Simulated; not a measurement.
Debugging a short molecular-dynamics run of C₂H₂N₂, SMILES C=NC#N (unnamed code's Python interface).

`md.py`:
```python
# -*- coding: utf-8 -*-
'''Molecular dynamics of one C2H2N2 molecule.'''

import dft as az
from ase import Atoms
import numpy as np


def main():
    atoms = Atoms(['C', 'N', 'C', 'N', 'H', 'H'], positions=[
        [-0.3467, 0.7595, -0.1795],
        [-0.6462, -0.4615, -0.2267],
        [0.3238, -1.241, 0.182],
        [1.3125, -1.8854, 0.5627],
        [0.5639, 1.2283, 0.1383],
        [-1.1652, 1.5361, -0.523],
    ])
    molecule = az.Crystal.molecule_from_ase(atoms)

    base = (
        molecule.calculation()
        .basis(gaussian='def2-SVP')
        .functional('pbe')
        .charge(-1)
        .md('nve', timestep=1.0, steps=40, temperature=800, initial_velocities='maxwell_boltzmann', seed=44)
    )
    frames = []
    base.session().plan().execute(on_event=lambda e: frames.append(e['data']) if e['event'] == 'md_step' else None)
    print('t (fs)   E_pot (eV)      E_kin (eV)   T (K)   d(0-1) (A)')
    for f in frames[::3]:
        xyz = np.array(f['positions_ang'])
        print(f'{f["time_fs"]:6.2f} {f["lagrangian_ev"]:14.5f} {f["e_kin_ev"]:10.5f} {f["temperature_k"]:8.1f} {np.linalg.norm(xyz[0] - xyz[1]):9.4f}')
    kept = np.array([f['conserved_ev'] for f in frames])
    print(f'conserved energy moves by at most {1000 * np.ptp(kept):.3f} meV')
    symbols = [site.symbol for site in molecule.cartesian_sites]
    with open('last_frame.xyz', 'w') as handle:
        handle.write(f'{len(symbols)}\nt = {frames[-1]["time_fs"]} fs\n')
        handle.writelines('{:2s} {:10.5f} {:10.5f} {:10.5f}\n'.format(s, *xyz) for s, xyz in zip(symbols, frames[-1]['positions_ang']))


if __name__ == '__main__':
    main()
```

`python md.py` gives:
```text
t (fs)   E_pot (eV)      E_kin (eV)   T (K)   d(0-1) (A)
  0.00    -5074.48702    0.41363    800.0    1.2581
  3.00    -5074.94004    0.85533   1654.3    1.3577
  6.00    -5074.66315    0.58237   1126.4    1.4677
  9.00    -5074.25311    0.18648    360.7    1.5338
 12.00    -5074.61376    0.52964   1024.4    1.5433
 15.00    -5074.60026    0.53127   1027.5    1.4972
 18.00    -5074.75373    0.67277   1301.2    1.4111
 21.00    -5074.42598    0.35544    687.5    1.3273
 24.00    -5074.45644    0.38000    735.0    1.2879
 27.00    -5074.80697    0.72976   1411.4    1.3227
 30.00    -5075.00441    0.92154   1782.3    1.4041
 33.00    -5074.52737    0.45609    882.1    1.4731
 36.00    -5074.47914    0.40593    785.1    1.4833
 39.00    -5074.80787    0.72763   1407.3    1.4283
conserved energy moves by at most 22.740 meV
```

No error stopped it. What is wrong with the input all the same?

The fault: the net charge is wrong for this system. Mended:

```diff
--- before
+++ after
@@ -23,3 +23,2 @@
         .functional('pbe')
-        .charge(-1)
         .md('nve', timestep=1.0, steps=40, temperature=800, initial_velocities='maxwell_boltzmann', seed=44)
```

With that change:

Output of `python md.py`:
```text
t (fs)   E_pot (eV)      E_kin (eV)   T (K)   d(0-1) (A)
  0.00    -5074.46210    0.41363    800.0    1.2581
  3.00    -5074.65585    0.59794   1156.5    1.3280
  6.00    -5074.30799    0.25635    495.8    1.3692
  9.00    -5074.32107    0.27414    530.2    1.3555
 12.00    -5074.71874    0.65589   1268.5    1.2971
 15.00    -5074.29359    0.25383    490.9    1.2326
 18.00    -5074.57252    0.51458    995.3    1.2210
 21.00    -5074.43284    0.38776    750.0    1.2811
 24.00    -5074.56234    0.50449    975.7    1.3519
 27.00    -5074.47746    0.42402    820.1    1.3887
 30.00    -5074.39300    0.34673    670.6    1.3717
 33.00    -5074.84089    0.77820   1505.1    1.3042
 36.00    -5074.43074    0.38746    749.4    1.2264
 39.00    -5074.47946    0.42564    823.2    1.2043
conserved energy moves by at most 31.482 meV
```

It writes `last_frame.xyz`:
```text
6
t = 40.0 fs
C    -0.49835    0.79856   -0.24062
N    -0.52901   -0.41693   -0.18349
C     0.48413   -1.17984    0.22515
N     1.21248   -2.02141    0.54067
H     0.42563    1.32427    0.06317
H    -1.36895    1.51650   -0.52805
```

What to keep in mind:
- Total energies depend on the basis set; only differences at equal settings carry meaning.
- The trajectory is only some femtoseconds long, so its temperature is not equilibrated; where the script doesn't relax first, it starts from a rough generated geometry.
- The temperature counts the internal degrees of freedom alone.
- With hydrogen a step over 0.5 fs is long.
- Hardware and time: 25 s on 1 thread of AMD EPYC 9R45 (Zen 5), with other jobs on the host, peak memory 0.19 GiB.

(A comment or docstring line of the script was reworded after the run, the code is as it ran; lines on the test bed's own set-up are left out of the output.)
